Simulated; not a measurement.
# C2H4OS: a torsion, relaxed point by point

The task, for C2H4OS: a torsion, relaxed point by point.

Program: an electronic-structure code. Level of theory: the levels named in each step. These are calculated values, not measurements.

## Step 1: Starting point

Bond lengths: C1–S2 1.822 Å, S2–C3 1.754 Å, C3–O4 1.192 Å, C1–H5 1.085 Å, C1–H6 1.077 Å, C1–H7 1.094 Å, C3–H8 1.102 Å. Angles: C1–S2–C3 99.7°, S2–C1–H5 106.7°, S2–C1–H6 109.8°, S2–C1–H7 109.5°, H5–C1–H6 110.0°, H5–C1–H7 109.7°, H6–C1–H7 111.1°, S2–C3–O4 124.9°, S2–C3–H8 111.0°, O4–C3–H8 124.1°.

Coordinates:

```xyz
8

C    -1.8117    0.6683    0.1328
S    -0.5041   -0.5825   -0.0796
C     0.9111    0.4457    0.0530
O     2.0388    0.0677   -0.0262
H    -2.7582    0.1412    0.0830
H    -1.7526    1.3957   -0.6599
H    -1.7055    1.1443    1.1120
H     0.6213    1.4958    0.2203
```

## Step 2: A rough first relaxation, PBE-D4/def2-SVP

This run stands in another session on the same molecule. It ended at:

```xyz
8

C    -1.8172    0.6618    0.1342
S    -0.5117   -0.5936   -0.0879
C     0.9401    0.4450    0.0540
O     2.0761    0.0425   -0.0268
H    -2.7819    0.1224    0.0887
H    -1.7976    1.4144   -0.6775
H    -1.7326    1.1566    1.1208
H     0.6638    1.5271    0.2300
```

## Step 3: Relaxation, PBE0-D4/def2-TZVPP

This run stands in another session on the same molecule. It ended at:

```xyz
8

C    -1.8137    0.6924    0.0090
S    -0.4799   -0.3580   -0.5874
C     0.9122    0.4051    0.1750
O     2.0351    0.0215    0.0458
H    -2.5219    0.0994    0.5843
H    -2.3225    1.1575   -0.8330
H    -1.4025    1.4739    0.6505
H     0.6323    1.2845    0.7911
```

## Step 4: Turn 0°, PBE0-D4/def2-TZVP

input.yaml reads:

```yaml
crystal:
  periodic: [false, false, false]
  atoms:
    - { symbol: C, position_ang: [-1.81373004, 0.69247833, 0.0090391] }
    - { symbol: S, position_ang: [-0.47978357, -0.35795612, -0.58741817] }
    - { symbol: C, position_ang: [0.91258006, 0.40483103, 0.17495242] }
    - { symbol: O, position_ang: [2.03537252, 0.02118134, 0.04551394] }
    - { symbol: H, position_ang: [-2.52227948, 0.0986849, 0.58460731] }
    - { symbol: H, position_ang: [-2.32300582, 1.15746885, -0.83377291] }
    - { symbol: H, position_ang: [-1.40245529, 1.47477569, 0.65086106] }
    - { symbol: H, position_ang: [0.63239163, 1.284756, 0.79160725] }
basis:
  gaussian: { orbitals: def2-TZVP }
hamiltonian:
  xc: pbe0
  dispersion: d4
output:
  forces: true
```

Launch:

```
$ dft run input.yaml --threads 4 --pin off --max-ram 10240MiB --backend cpu --events-out ev --progress --plain --runs-dir out
```

Standard output, shortened:

```text
Warning: RAYON_NUM_THREADS=4 ignored (pool sized by the plan → 4); use --threads N
[...]
Functional definition: PBE0
[...]
958 factors; their error is unknown
[...]
mean field -15014.88537192 eV, -551.7868599632 hartree, gradient 2.8e-5 eV, S^2 0.000000; 0 other end points of the search recorded, 0 dependent functions left out
[...]
reference -15014.88539649 eV, -551.7868608662 hartree; 20, 20 occupied and 134, 134 virtual orbitals, 958 factors
Total energy: -15015.00339306 eV, -551.7911971600 hartree
Atom 0 at    -1.813730     0.692478     0.009039 Å, force    -0.000554     0.000537     0.000588 eV/Å
Atom 1 at    -0.479784    -0.357956    -0.587418 Å, force     0.000285    -0.001029    -0.000810 eV/Å
Atom 2 at     0.912580     0.404831     0.174952 Å, force     0.000640     0.004113     0.002974 eV/Å
Atom 3 at     2.035373     0.021181     0.045514 Å, force    -0.001899    -0.001551    -0.001320 eV/Å
Atom 4 at    -2.522279     0.098685     0.584607 Å, force     0.001205     0.001210    -0.001109 eV/Å
Atom 5 at    -2.323006     1.157469    -0.833773 Å, force     0.000894    -0.000857     0.001600 eV/Å
Atom 6 at    -1.402455     1.474776     0.650861 Å, force    -0.000667    -0.001232    -0.001100 eV/Å
Atom 7 at     0.632392     1.284756     0.791607 Å, force     0.000096    -0.001192    -0.000823 eV/Å
Dipole moment:    -0.706179     0.347480     0.160476 e Å
```

Run time: 0.98 s. Hardware: 4 threads of AMD EPYC 9R14 (Zen 4), shared host; peak memory 0.31 GiB.

The dihedral of atoms 3, 2, 1, 5 is held, and an outer optimiser relaxed the rest on the program's forces (PBE0-D4/def2-TZVP); its steps aren't shown.

## Step 5: Turn 20°, PBE0-D4/def2-TZVP

input.yaml reads:

```yaml
crystal:
  periodic: [false, false, false]
  atoms:
    - { symbol: C, position_ang: [-1.81096033, 0.69011845, 0.02033961] }
    - { symbol: S, position_ang: [-0.4784728, -0.34606941, -0.60523701] }
    - { symbol: C, position_ang: [0.91119194, 0.40464479, 0.17292862] }
    - { symbol: O, position_ang: [2.03186629, 0.00843216, 0.06059116] }
    - { symbol: H, position_ang: [-2.32108176, 0.20785437, 0.85295659] }
    - { symbol: H, position_ang: [-2.51774773, 0.8655155, -0.78932529] }
    - { symbol: H, position_ang: [-1.41003588, 1.6522405, 0.3446311] }
    - { symbol: H, position_ang: [0.63434551, 1.29644997, 0.77331523] }
basis:
  gaussian: { orbitals: def2-TZVP }
hamiltonian:
  xc: pbe0
  dispersion: d4
output:
  forces: true
```

Launch:

```
$ dft run input.yaml --threads 4 --pin off --max-ram 10240MiB --backend cpu --events-out ev --progress --plain --runs-dir out
```

Standard output, shortened:

```text
Warning: RAYON_NUM_THREADS=4 ignored (pool sized by the plan → 4); use --threads N
[...]
[... 1 set-up line as earlier in the session ...]
[...]
958 factors; their error is unknown
[...]
mean field -15014.88365718 eV, -551.7867969477 hartree, gradient 2.6e-5 eV, S^2 0.000000; 0 other end points of the search recorded, 0 dependent functions left out
[...]
reference -15014.88368173 eV, -551.7867978499 hartree; 20, 20 occupied and 134, 134 virtual orbitals, 958 factors
[...]
Atom 3 at     2.031866     0.008432     0.060591 Å, force    -0.000245    -0.000353    -0.000616 eV/Å
Atom 4 at    -2.321082     0.207854     0.852957 Å, force    -0.005207    -0.004178    -0.005714 eV/Å
Atom 5 at    -2.517748     0.865515    -0.789325 Å, force    -0.000506    -0.000216     0.000060 eV/Å
Atom 6 at    -1.410036     1.652241     0.344631 Å, force     0.000114    -0.000070    -0.000242 eV/Å
Atom 7 at     0.634346     1.296450     0.773315 Å, force    -0.000063    -0.000044     0.000118 eV/Å
Dipole moment:    -0.708165     0.352995     0.155571 e Å
```

Wall time 1 s (4 threads of AMD EPYC 9R14 (Zen 4), shared host); peak memory 0.3 GiB.

## Step 6: Turn 40°, PBE0-D4/def2-TZVP

input.yaml reads:

```yaml
crystal:
  periodic: [false, false, false]
  atoms:
    - { symbol: C, position_ang: [-1.80348219, 0.6975773, 0.02534183] }
    - { symbol: S, position_ang: [-0.47933635, -0.34251406, -0.61424638] }
    - { symbol: C, position_ang: [0.9076866, 0.401503, 0.17261879] }
    - { symbol: O, position_ang: [2.03014906, 0.00891091, 0.05733529] }
    - { symbol: H, position_ang: [-2.0840176, 0.40724615, 1.03698711] }
    - { symbol: H, position_ang: [-2.65933977, 0.56233064, -0.634902] }
    - { symbol: H, position_ang: [-1.51263794, 1.74803393, 0.00053167] }
    - { symbol: H, position_ang: [0.63058789, 1.28575587, 0.78343928] }
basis:
  gaussian: { orbitals: def2-TZVP }
hamiltonian:
  xc: pbe0
  dispersion: d4
output:
  forces: true
```

Launch:

```
$ dft run input.yaml --threads 4 --pin off --max-ram 10240MiB --backend cpu --events-out ev --progress --plain --runs-dir out
```

Standard output, shortened:

```text
Warning: RAYON_NUM_THREADS=4 ignored (pool sized by the plan → 4); use --threads N
[...]
[... 1 set-up line as earlier in the session ...]
[...]
958 factors; their error is unknown
[...]
mean field -15014.88107463 eV, -551.7867020406 hartree, gradient 2.5e-5 eV, S^2 0.000000; 0 other end points of the search recorded, 0 dependent functions left out
[...]
reference -15014.88109931 eV, -551.7867029477 hartree; 20, 20 occupied and 134, 134 virtual orbitals, 958 factors
[...]
Atom 3 at     2.030149     0.008911     0.057335 Å, force     0.000283     0.000005     0.000018 eV/Å
Atom 4 at    -2.084018     0.407246     1.036987 Å, force    -0.003022    -0.002920    -0.001662 eV/Å
Atom 5 at    -2.659340     0.562331    -0.634902 Å, force    -0.000029    -0.000062     0.000034 eV/Å
Atom 6 at    -1.512638     1.748034     0.000532 Å, force     0.000035    -0.000048    -0.000019 eV/Å
Atom 7 at     0.630588     1.285756     0.783439 Å, force     0.000079    -0.000006     0.000013 eV/Å
Dipole moment:    -0.714537     0.353281     0.158640 e Å
```

It took 0.99 s on 4 threads of AMD EPYC 9R14 (Zen 4), shared host; peak memory 0.3 GiB.

## Step 7: Turn 60°, PBE0-D4/def2-TZVP

input.yaml reads:

```yaml
crystal:
  periodic: [false, false, false]
  atoms:
    - { symbol: C, position_ang: [-1.79975556, 0.70559511, 0.02021422] }
    - { symbol: S, position_ang: [-0.48089766, -0.34780763, -0.60941456] }
    - { symbol: C, position_ang: [0.90592478, 0.39889503, 0.17421789] }
    - { symbol: O, position_ang: [2.03202407, 0.02244618, 0.03914725] }
    - { symbol: H, position_ang: [-1.84365355, 0.67403002, 1.10844219] }
    - { symbol: H, position_ang: [-2.73088741, 0.30235263, -0.37670849] }
    - { symbol: H, position_ang: [-1.68730759, 1.73164628, -0.32836042] }
    - { symbol: H, position_ang: [0.62506704, 1.26167935, 0.81327158] }
basis:
  gaussian: { orbitals: def2-TZVP }
hamiltonian:
  xc: pbe0
  dispersion: d4
output:
  forces: true
```

Launch:

```
$ dft run input.yaml --threads 4 --pin off --max-ram 10240MiB --backend cpu --events-out ev --progress --plain --runs-dir out
```

Standard output, shortened:

```text
Warning: RAYON_NUM_THREADS=4 ignored (pool sized by the plan → 4); use --threads N
[...]
[... 1 set-up line as earlier in the session ...]
[...]
958 factors; their error is unknown
[...]
mean field -15014.88048288 eV, -551.7866802944 hartree, gradient 2.0e-5 eV, S^2 0.000000; 0 other end points of the search recorded, 0 dependent functions left out
[...]
reference -15014.88050729 eV, -551.7866811915 hartree; 20, 20 occupied and 134, 134 virtual orbitals, 958 factors
[...]
Atom 3 at     2.032024     0.022446     0.039147 Å, force     0.000177    -0.000052    -0.000093 eV/Å
Atom 4 at    -1.843654     0.674030     1.108442 Å, force    -0.000175    -0.000075    -0.000071 eV/Å
Atom 5 at    -2.730887     0.302353    -0.376708 Å, force    -0.000303    -0.000029     0.000147 eV/Å
Atom 6 at    -1.687308     1.731646    -0.328360 Å, force    -0.000101    -0.000166    -0.000205 eV/Å
Atom 7 at     0.625067     1.261679     0.813272 Å, force    -0.000016     0.000110     0.000008 eV/Å
Dipole moment:    -0.718427     0.346361     0.168606 e Å
```

Run time: 1 s. Hardware: 4 threads of AMD EPYC 9R14 (Zen 4), shared host; peak memory 0.3 GiB.

## Step 8: Turn 80°, PBE0-D4/def2-TZVP

input.yaml reads:

```yaml
crystal:
  periodic: [false, false, false]
  atoms:
    - { symbol: C, position_ang: [-1.80336684, 0.70444518, 0.01317781] }
    - { symbol: S, position_ang: [-0.48110659, -0.35409951, -0.59901547] }
    - { symbol: C, position_ang: [0.90755822, 0.39956297, 0.17597441] }
    - { symbol: O, position_ang: [2.0353566, 0.03674752, 0.02255906] }
    - { symbol: H, position_ang: [-1.63255062, 0.96225503, 1.05885215] }
    - { symbol: H, position_ang: [-2.72767829, 0.13169642, -0.05202645] }
    - { symbol: H, position_ang: [-1.89933004, 1.6081532, -0.58716334] }
    - { symbol: H, position_ang: [0.62308805, 1.24580907, 0.83537169] }
basis:
  gaussian: { orbitals: def2-TZVP }
hamiltonian:
  xc: pbe0
  dispersion: d4
output:
  forces: true
```

Launch:

```
$ dft run input.yaml --threads 4 --pin off --max-ram 10240MiB --backend cpu --events-out ev --progress --plain --runs-dir out
```

Standard output, shortened:

```text
Warning: RAYON_NUM_THREADS=4 ignored (pool sized by the plan → 4); use --threads N
[...]
[... 1 set-up line as earlier in the session ...]
[...]
958 factors; their error is unknown
[...]
mean field -15014.88140221 eV, -551.7867140790 hartree, gradient 2.6e-5 eV, S^2 0.000000; 0 other end points of the search recorded, 0 dependent functions left out
[...]
reference -15014.88142693 eV, -551.7867149876 hartree; 20, 20 occupied and 134, 134 virtual orbitals, 958 factors
[...]
Atom 3 at     2.035357     0.036748     0.022559 Å, force    -0.000716     0.000262     0.000105 eV/Å
Atom 4 at    -1.632551     0.962255     1.058852 Å, force     0.002671     0.004329    -0.001446 eV/Å
Atom 5 at    -2.727678     0.131696    -0.052026 Å, force    -0.000068    -0.000066    -0.000038 eV/Å
Atom 6 at    -1.899330     1.608153    -0.587163 Å, force    -0.000005    -0.000043    -0.000151 eV/Å
Atom 7 at     0.623088     1.245809     0.835372 Å, force    -0.000119    -0.000203    -0.000020 eV/Å
Dipole moment:    -0.716460     0.338725     0.176348 e Å
```

Run time: 1 s. Hardware: 4 threads of AMD EPYC 9R14 (Zen 4), shared host; peak memory 0.31 GiB.

## Step 9: Turn 100°, PBE0-D4/def2-TZVP

input.yaml reads:

```yaml
crystal:
  periodic: [false, false, false]
  atoms:
    - { symbol: C, position_ang: [-1.81033419, 0.69502067, 0.0140112] }
    - { symbol: S, position_ang: [-0.47991267, -0.35410929, -0.59382108] }
    - { symbol: C, position_ang: [0.91137247, 0.40271406, 0.17552576] }
    - { symbol: O, position_ang: [2.03775279, 0.0388232, 0.01978925] }
    - { symbol: H, position_ang: [-1.47919013, 1.2323232, 0.90472629] }
    - { symbol: H, position_ang: [-2.65240809, 0.06055337, 0.28670219] }
    - { symbol: H, position_ang: [-2.12191827, 1.4074871, -0.74839518] }
    - { symbol: H, position_ang: [0.62714693, 1.25189689, 0.83171209] }
basis:
  gaussian: { orbitals: def2-TZVP }
hamiltonian:
  xc: pbe0
  dispersion: d4
output:
  forces: true
```

Launch:

```
$ dft run input.yaml --threads 4 --pin off --max-ram 10240MiB --backend cpu --events-out ev --progress --plain --runs-dir out
```

Standard output, shortened:

```text
Warning: RAYON_NUM_THREADS=4 ignored (pool sized by the plan → 4); use --threads N
[...]
[... 1 set-up line as earlier in the session ...]
[...]
958 factors; their error is unknown
[...]
mean field -15014.88392669 eV, -551.7868068519 hartree, gradient 2.7e-5 eV, S^2 0.000000; 0 other end points of the search recorded, 0 dependent functions left out
[...]
reference -15014.88395124 eV, -551.7868077540 hartree; 20, 20 occupied and 134, 134 virtual orbitals, 958 factors
[...]
Atom 3 at     2.037753     0.038823     0.019789 Å, force     0.000012     0.000680     0.000858 eV/Å
Atom 4 at    -1.479190     1.232323     0.904726 Å, force     0.001953     0.005399    -0.004083 eV/Å
Atom 5 at    -2.652408     0.060553     0.286702 Å, force     0.000376     0.000008    -0.000141 eV/Å
Atom 6 at    -2.121918     1.407487    -0.748395 Å, force    -0.000506     0.000196     0.000149 eV/Å
Atom 7 at     0.627147     1.251897     0.831712 Å, force     0.000014    -0.000324     0.000331 eV/Å
Dipole moment:    -0.710578     0.337250     0.176137 e Å
```

Run time: 1 s. Hardware: 4 threads of AMD EPYC 9R14 (Zen 4), shared host; peak memory 0.31 GiB.

## Step 10: Turn 0°, wB97M-V/def2-TZVPP

input.yaml reads:

```yaml
crystal:
  periodic: [false, false, false]
  atoms:
    - { symbol: C, position_ang: [-1.81373004, 0.69247833, 0.0090391] }
    - { symbol: S, position_ang: [-0.47978357, -0.35795612, -0.58741817] }
    - { symbol: C, position_ang: [0.91258006, 0.40483103, 0.17495242] }
    - { symbol: O, position_ang: [2.03537252, 0.02118134, 0.04551394] }
    - { symbol: H, position_ang: [-2.52227948, 0.0986849, 0.58460731] }
    - { symbol: H, position_ang: [-2.32300582, 1.15746885, -0.83377291] }
    - { symbol: H, position_ang: [-1.40245529, 1.47477569, 0.65086106] }
    - { symbol: H, position_ang: [0.63239163, 1.284756, 0.79160725] }
basis:
  gaussian: { orbitals: def2-TZVPP }
hamiltonian:
  xc: { name: wB97M-V }
```

Launch:

```
$ dft run input.yaml --threads 4 --pin off --max-ram 10240MiB --backend cpu --events-out ev --progress --plain --runs-dir out
```

Standard output, shortened:

```text
Warning: RAYON_NUM_THREADS=4 ignored (pool sized by the plan → 4); use --threads N
[...]
Functional definition: wB97M-V
[...]
  gx(w, u) = 1 - cx + cx01*u + cx10*w
  gss(w, u) = css00 + css04*u^4 + css10*w + css20*w^2 + css43*w^4*u^3
  gos(w, u) = cos00 + cos10*w + (cos20 + cos21*u)*w^2 + (cos60 + cos61*u)*w^6
[...]
      + integral(e_c_pw_mod_opposite_spin*gos(b97_w_opposite, b97_u_opposite)) + vv10(b, c)
1038 factors; their error is unknown
233 factors; integrals over basis functions are off by at most 1.1e-5 eV
[...]
mean field -15021.20005586 eV, -552.0189203178 hartree, gradient 5.9e-5 eV, S^2 0.000000; 0 other end points of the search recorded, 0 dependent functions left out
reference -15021.20009484 eV, -552.0189217504 hartree; 20, 20 occupied and 171, 171 virtual orbitals, 1038 factors
Total energy: -15021.20009484 eV, -552.0189217504 hartree
```

Wall time 2.6 s (4 threads of AMD EPYC 9R14 (Zen 4), shared host); peak memory 0.53 GiB.

## Step 11: Turn 20°, wB97M-V/def2-TZVPP

input.yaml reads:

```yaml
crystal:
  periodic: [false, false, false]
  atoms:
    - { symbol: C, position_ang: [-1.81096033, 0.69011845, 0.02033961] }
    - { symbol: S, position_ang: [-0.4784728, -0.34606941, -0.60523701] }
    - { symbol: C, position_ang: [0.91119194, 0.40464479, 0.17292862] }
    - { symbol: O, position_ang: [2.03186629, 0.00843216, 0.06059116] }
    - { symbol: H, position_ang: [-2.32108176, 0.20785437, 0.85295659] }
    - { symbol: H, position_ang: [-2.51774773, 0.8655155, -0.78932529] }
    - { symbol: H, position_ang: [-1.41003588, 1.6522405, 0.3446311] }
    - { symbol: H, position_ang: [0.63434551, 1.29644997, 0.77331523] }
basis:
  gaussian: { orbitals: def2-TZVPP }
hamiltonian:
  xc: { name: wB97M-V }
```

Launch:

```
$ dft run input.yaml --threads 4 --pin off --max-ram 10240MiB --backend cpu --events-out ev --progress --plain --runs-dir out
```

Standard output, shortened:

```text
Warning: RAYON_NUM_THREADS=4 ignored (pool sized by the plan → 4); use --threads N
[...]
[... 1 set-up line as earlier in the session ...]
[...]
  gx(w, u) = 1 - cx + cx01*u + cx10*w
  gss(w, u) = css00 + css04*u^4 + css10*w + css20*w^2 + css43*w^4*u^3
  gos(w, u) = cos00 + cos10*w + (cos20 + cos21*u)*w^2 + (cos60 + cos61*u)*w^6
[...]
      + integral(e_c_pw_mod_opposite_spin*gos(b97_w_opposite, b97_u_opposite)) + vv10(b, c)
1038 factors; their error is unknown
233 factors; integrals over basis functions are off by at most 1.0e-5 eV
[...]
mean field -15021.20100560 eV, -552.0189552200 hartree, gradient 8.7e-5 eV, S^2 0.000000; 0 other end points of the search recorded, 0 dependent functions left out
reference -15021.20104461 eV, -552.0189566535 hartree; 20, 20 occupied and 171, 171 virtual orbitals, 1038 factors
Total energy: -15021.20104461 eV, -552.0189566535 hartree
```

Run time: 2.6 s. Hardware: 4 threads of AMD EPYC 9R14 (Zen 4), shared host; peak memory 0.53 GiB.

## Step 12: Turn 40°, wB97M-V/def2-TZVPP

input.yaml reads:

```yaml
crystal:
  periodic: [false, false, false]
  atoms:
    - { symbol: C, position_ang: [-1.80348219, 0.6975773, 0.02534183] }
    - { symbol: S, position_ang: [-0.47933635, -0.34251406, -0.61424638] }
    - { symbol: C, position_ang: [0.9076866, 0.401503, 0.17261879] }
    - { symbol: O, position_ang: [2.03014906, 0.00891091, 0.05733529] }
    - { symbol: H, position_ang: [-2.0840176, 0.40724615, 1.03698711] }
    - { symbol: H, position_ang: [-2.65933977, 0.56233064, -0.634902] }
    - { symbol: H, position_ang: [-1.51263794, 1.74803393, 0.00053167] }
    - { symbol: H, position_ang: [0.63058789, 1.28575587, 0.78343928] }
basis:
  gaussian: { orbitals: def2-TZVPP }
hamiltonian:
  xc: { name: wB97M-V }
```

Launch:

```
$ dft run input.yaml --threads 4 --pin off --max-ram 10240MiB --backend cpu --events-out ev --progress --plain --runs-dir out
```

Standard output, shortened:

```text
Warning: RAYON_NUM_THREADS=4 ignored (pool sized by the plan → 4); use --threads N
[...]
[... 1 set-up line as earlier in the session ...]
[...]
  gx(w, u) = 1 - cx + cx01*u + cx10*w
  gss(w, u) = css00 + css04*u^4 + css10*w + css20*w^2 + css43*w^4*u^3
  gos(w, u) = cos00 + cos10*w + (cos20 + cos21*u)*w^2 + (cos60 + cos61*u)*w^6
[...]
      + integral(e_c_pw_mod_opposite_spin*gos(b97_w_opposite, b97_u_opposite)) + vv10(b, c)
1038 factors; their error is unknown
233 factors; integrals over basis functions are off by at most 8.7e-6 eV
[...]
mean field -15021.20282445 eV, -552.0190220614 hartree, gradient 5.2e-5 eV, S^2 0.000000; 0 other end points of the search recorded, 0 dependent functions left out
reference -15021.20286353 eV, -552.0190234976 hartree; 20, 20 occupied and 171, 171 virtual orbitals, 1038 factors
Total energy: -15021.20286353 eV, -552.0190234976 hartree
```

Run time: 2.6 s. Hardware: 4 threads of AMD EPYC 9R14 (Zen 4), shared host; peak memory 0.53 GiB.

## Step 13: Turn 60°, wB97M-V/def2-TZVPP

input.yaml reads:

```yaml
crystal:
  periodic: [false, false, false]
  atoms:
    - { symbol: C, position_ang: [-1.79975556, 0.70559511, 0.02021422] }
    - { symbol: S, position_ang: [-0.48089766, -0.34780763, -0.60941456] }
    - { symbol: C, position_ang: [0.90592478, 0.39889503, 0.17421789] }
    - { symbol: O, position_ang: [2.03202407, 0.02244618, 0.03914725] }
    - { symbol: H, position_ang: [-1.84365355, 0.67403002, 1.10844219] }
    - { symbol: H, position_ang: [-2.73088741, 0.30235263, -0.37670849] }
    - { symbol: H, position_ang: [-1.68730759, 1.73164628, -0.32836042] }
    - { symbol: H, position_ang: [0.62506704, 1.26167935, 0.81327158] }
basis:
  gaussian: { orbitals: def2-TZVPP }
hamiltonian:
  xc: { name: wB97M-V }
```

Launch:

```
$ dft run input.yaml --threads 4 --pin off --max-ram 10240MiB --backend cpu --events-out ev --progress --plain --runs-dir out
```

Standard output, shortened:

```text
Warning: RAYON_NUM_THREADS=4 ignored (pool sized by the plan → 4); use --threads N
[...]
[... 1 set-up line as earlier in the session ...]
[...]
  gx(w, u) = 1 - cx + cx01*u + cx10*w
  gss(w, u) = css00 + css04*u^4 + css10*w + css20*w^2 + css43*w^4*u^3
  gos(w, u) = cos00 + cos10*w + (cos20 + cos21*u)*w^2 + (cos60 + cos61*u)*w^6
[...]
      + integral(e_c_pw_mod_opposite_spin*gos(b97_w_opposite, b97_u_opposite)) + vv10(b, c)
1038 factors; their error is unknown
233 factors; integrals over basis functions are off by at most 1.0e-5 eV
[...]
mean field -15021.20355282 eV, -552.0190488288 hartree, gradient 6.0e-5 eV, S^2 0.000000; 0 other end points of the search recorded, 0 dependent functions left out
reference -15021.20359191 eV, -552.0190502651 hartree; 20, 20 occupied and 171, 171 virtual orbitals, 1038 factors
Total energy: -15021.20359191 eV, -552.0190502651 hartree
```

Wall time 2.6 s (4 threads of AMD EPYC 9R14 (Zen 4), shared host); peak memory 0.53 GiB.

(Continued in part 2 of 3.)
